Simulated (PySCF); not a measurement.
**CCSD(T)/STO-3G run of BH2F (SMILES BF)**

What is the vertical singlet–triplet gap of BH2F at CCSD(T)/STO-3G? The job is set up through a Python script.

Program for the calculation: PySCF 2.14.0.

7 further runs of the same task are left out: 7 set aside as unsound or not needed.

### Step 1. The system as given

BH2F has 4 atoms, charge 0, and is taken as a singlet. As SMILES, `BF`. The shape is that of a PBE0-D4/def2-TZVP optimisation.

Bond lengths: B1–F2 1.317 Å, B1–H3 1.197 Å, B1–H4 1.198 Å. Angles: F2–B1–H3 117.8°, F2–B1–H4 117.8°, H3–B1–H4 124.4°.

### Step 2. The energy at CCSD(T)/STO-3G

calc.py

```python
# BF
from pyscf import gto, scf, cc

mol = gto.Mole()
mol.atom = '''
B     -0.051590    -0.007559    -0.058204
F      2.005377    -0.560682     1.228133
H     -1.913348    -1.226621     0.351867
H      0.064629     1.681100    -1.560158
'''
mol.max_memory = 1860
mol.unit = 'bohr'
mol.verbose = 4
mol.basis = 'sto-3g'
mol.charge = 0
mol.build()

mf = scf.RHF(mol)
mf.conv_tol = 1e-10
mf.kernel()
if not mf.converged:
    mf = mf.newton().run(mf.mo_coeff, mf.mo_occ)

mycc = cc.CCSD(mf, frozen=2)
mycc.kernel()
e_t = mycc.ccsd_t()
etot = mycc.e_tot + e_t
print('E = %.10f Eh' % etot)
```

Started as:

```sh
$ OMP_NUM_THREADS=1 python calc.py
```

Log:

```text
PySCF version 2.14.0

[INPUT] num. atoms = 4
[INPUT] num. electrons = 16
[INPUT] charge = 0
[INPUT] spin (= nelec alpha-beta = 2S) = 0
[INPUT] symmetry False subgroup None
[INPUT] Mole.unit = bohr
[INPUT] Symbol           X                Y                Z      unit          X                Y                Z       unit  Magmom
[INPUT]  1 B     -0.027300252311  -0.004000050537  -0.030800230384 AA   -0.051590000000  -0.007559000000  -0.058204000000 Bohr   0.0
[INPUT]  2 F      1.061199807703  -0.296700136973   0.649899995579 AA    2.005377000000  -0.560682000000   1.228133000000 Bohr   0.0
[INPUT]  3 H     -1.012500158159  -0.649099879636   0.186199997675 AA   -1.913348000000  -1.226621000000   0.351867000000 Bohr   0.0
[INPUT]  4 H      0.034200193965   0.889599809278  -0.825600059035 AA    0.064629000000   1.681100000000  -1.560158000000 Bohr   0.0

[... 44 lines left out ...]
converged SCF energy = -123.601509941467
[... 12 lines left out ...]
Init t2, MP2 energy = -123.664010563229  E_corr(MP2) -0.0625006217620551
[... 10 lines left out ...]
CCSD converged
[... 2 lines left out ...]
E = -123.6852302356 Eh
```

Wall time 0.74 s (1 thread of Arm Neoverse V1, shared host); peak memory 0.1 GiB.

### Step 3. The triplet at the same level

mol.xyz

```xyz
4
BFH2
B     -0.027300    -0.004000    -0.030800
F      1.061200    -0.296700     0.649900
H     -1.012500    -0.649100     0.186200
H      0.034200     0.889600    -0.825600
```

calc.py

```python
from pyscf import gto, cc

molecule = gto.M(
    atom='mol.xyz',
    spin=2,
    basis='sto-3g',
    verbose=3,
    max_memory=1860,
)

myscf = molecule.UHF()
myscf.conv_tol = 1e-10
myscf.kernel()
if not myscf.converged:
    myscf = myscf.newton().run(myscf.mo_coeff, myscf.mo_occ)

mycc = cc.CCSD(myscf, frozen=2)
mycc.kernel()
e_t = mycc.ccsd_t()
e_final = mycc.e_tot + e_t
print(f'total energy: {e_final:.8f} hartree')
```

Started as:

```sh
$ OMP_NUM_THREADS=1 python calc.py
```

Log:

```text
WARN: HOMO 0.16838546498957 >= LUMO -0.314838395532277

converged SCF energy = -123.367832229899  <S^2> = 2.004269  2S+1 = 3.0028446
E(UCCSD) = -123.4413612141682  E_corr = -0.07352898426964712
UCCSD(T) correction = -0.0013883550248043
total energy: -123.44274957 hartree
```

Wall time 0.91 s (1 thread of Arm Neoverse V1, shared host); peak memory 0.12 GiB.

### Step 4. Summary of results

At CCSD(T)/STO-3G, 2 core orbitals frozen:

```
                                                           quantity          value
                                              singlet: total energy  -123.68523 Eh
                      singlet: dipole moment (Hartree–Fock density)         0.20 D
                       singlet: HOMO energy (Hartree–Fock orbitals)      -10.94 eV
                       singlet: LUMO energy (Hartree–Fock orbitals)        7.50 eV
                     singlet: HOMO–LUMO gap (Hartree–Fock orbitals)       18.43 eV
               singlet: correlation energy (2 core orbitals frozen)      -83.7 mEh
                                            singlet: (T) correction      -4.26 mEh
                                             singlet: T1 diagnostic          0.021
                                              triplet: total energy  -123.44275 Eh
                      triplet: dipole moment (Hartree–Fock density)         2.15 D
triplet: HOMO energy (Hartree–Fock orbitals) (highest over α and β)       -4.33 eV
 triplet: LUMO energy (Hartree–Fock orbitals) (lowest over α and β)        1.72 eV
               triplet: correlation energy (2 core orbitals frozen)      -74.9 mEh
                                            triplet: (T) correction      -1.39 mEh
                         triplet: ⟨S²⟩ of the reference determinant          2.004
                                             triplet: T1 diagnostic          0.040
                   vertical energy of the triplet above the singlet       6.598 eV
```

**Reading.** At this shape the triplet lies 6.60 eV (152 kcal/mol) above the singlet. In a minimal basis such a difference can be off by several eV, whatever the method. The T1 diagnostic (singlet) of 0.021 is above the customary mark for such species, so a single reference may not serve. Mulliken charges (singlet) of the mean-field density run from -0.18 on F2 to +0.33 on B1. The triples (singlet) make up 5.1 % of the correlation energy. Mulliken charges (triplet) of the mean-field density run from -0.10 on B1 to +0.17 on F2; they depend strongly on the basis.
